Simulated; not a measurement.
## Wurtzite AlN: surface energy of the (10-10) face (lowest termination tried) by level of theory

No measured value is used here.

| level (code) | value (J/m²) |
|---|---|
| PBE | 2.13 |
| PBEsol | 2.32 |
| r²SCAN | 2.42 |
| HSE06 | 2.36 |

Computed faces are unreconstructed. Each level is taken at its own relaxed cell. The program's density-functional and Hartree–Fock values are scalar-relativistic unless marked +SOC, with PAW data made under PBE.

The program is a quantum-chemistry and plane-wave code.
